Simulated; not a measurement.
Born effective charge (magnitude) of cubic BN at several levels of theory

No measured value is used here.

| level (code) | value (e) | cell (Å³/atom) |
|---|---|---|
| LDA | (withheld) | 5.74 |
| BLYP | 1.93 | 6.06 |
| PBE | 1.91 | 5.95 |
| PBEsol | 1.90 | 5.86 |
| RPBE | 1.93 | 6.05 |
| PBE-D3(BJ) | 1.91 | 5.86 |
| r²SCAN | (withheld) | 5.88 |

Task: Some entries are withheld; supply them.

Result: 
- LDA, value (e): 1.88
- r²SCAN, value (e): 1.98

Each level is taken at its own relaxed cell. Cutoffs and k meshes differ between the levels. The program's density-functional and Hartree–Fock values are scalar-relativistic unless marked +SOC, with PAW data made under PBE.
